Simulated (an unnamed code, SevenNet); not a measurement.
## Chalcopyrite ZnSnP2: properties by level of theory

```tsv
level (code)	lattice constant a (Å)	c axis length (Å)
SevenNet-0 (SevenNet)	5.715	11.415
BLYP (unnamed code)	5.816	11.658
PBEsol (unnamed code)	5.621	11.281
```

Caveats: the relaxation could not lower the start's symmetry, so the cell can be a saddle point above a distorted one (SevenNet-0, BLYP, PBEsol). The unnamed code's density-functional and Hartree–Fock values are scalar-relativistic unless marked +SOC, with PAW data made under PBE.

Static lattice: no zero-point or thermal effects.

The unnamed code is a program for electronic structure.
